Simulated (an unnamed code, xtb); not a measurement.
# Two structures of C2H3Mg+

We compare a, a singlet given by its coordinates, with b, a singlet given by its coordinates. Both are isolated ions in the gas phase, relaxed with B3LYP-D3(BJ)/def2-SVP.

a (Å):

```xyz
6

C    -0.0599   -0.0194    0.5369
C     0.8251    0.7280   -0.1244
Mg   -1.8720   -0.5940   -0.2923
H     0.6944    1.1069   -1.1434
H     1.7732    1.0059    0.3608
H     0.1093   -0.3803    1.5601
```

Close contacts (Å): C1–C2 1.33, C1–Mg3 2.07, C1–H6 1.10, C2–H4 1.09, C2–H5 1.10.

b (Å):

| atom | x (Å) | y (Å) | z (Å) |
| --- | --- | --- | --- |
| C | -1.7597 | -2.3519 | -0.6534 |
| C | -2.5762 | -2.7739 | 0.1465 |
| Mg | -0.7765 | -1.7931 | 1.5727 |
| H | -1.0921 | -2.0089 | -1.4371 |
| H | -3.3568 | -3.1795 | 0.7819 |
| H | 0.1737 | -1.2675 | 2.8195 |

Close contacts (Å): C1–C2 1.22, C1–Mg3 2.50, C2–Mg3 2.50, C1–H4 1.09, C2–H5 1.09, Mg3–H6 1.65.

Problem. Which of the two would you expect CCSD(T)/def2-TZVPP electronic energies to favour?

Solution. Structure a; the calculation gives E(b) − E(a) = +0.719 eV.

How the difference moves with the method:

| level | geometry | E(b) − E(a) (eV) | departure from the last row (eV) | job, with rough time for the two |
| --- | --- | --- | --- | --- |
| GFN2-xTB | GFN2-xTB | −0.092 | −0.811 | optimisation |
| HF/STO-3G | GFN2-xTB | +1.039 | +0.321 | single point, 0.2 s |
| r2SCAN-D4/def2-SVP | GFN2-xTB | +0.999 | +0.281 | single point, 3.1 s |
| B3LYP-D3(BJ)/def2-SVP | B3LYP-D3(BJ)/def2-SVP | +0.849 | +0.130 | optimisation, 16 s |
| HF/def2-TZVPP | B3LYP-D3(BJ)/def2-SVP | +0.477 | −0.242 | part of the CCSD(T) run |
| MP2/def2-TZVPP | B3LYP-D3(BJ)/def2-SVP | +0.723 | +0.004 | part of the CCSD(T) run |
| CCSD(T)/def2-TZVPP | B3LYP-D3(BJ)/def2-SVP | +0.719 |  | single point, 49 s |

GFN2-xTB puts the two in the other order. The largest departure from CCSD(T)/def2-TZVPP is that of GFN2-xTB, 0.811 eV.

With harmonic frequencies from B3LYP-D3(BJ)/def2-SVP (ideal gas, rigid rotor, one conformer each, 298.15 K, 1 atm): on the last row, ΔE + ΔZPE = +0.523, ΔH = +0.557, ΔG = +0.511 eV.

The correlated steps freeze 3 core orbitals; the last core shell of Mg is correlated, in a basis made for valence electrons. Programs: unnamed code, xtb 6.7.1; the last row on 1 thread of Arm Neoverse V1 on a shared host.

Wall-clock times with 6 atoms in the input: unnamed code (10 runs), 0.1 to 39 s each. They ran on one thread of Arm Neoverse V1. The times give a sense of scale. The machines were shared, so the times are rough. The unnamed code was a development build.
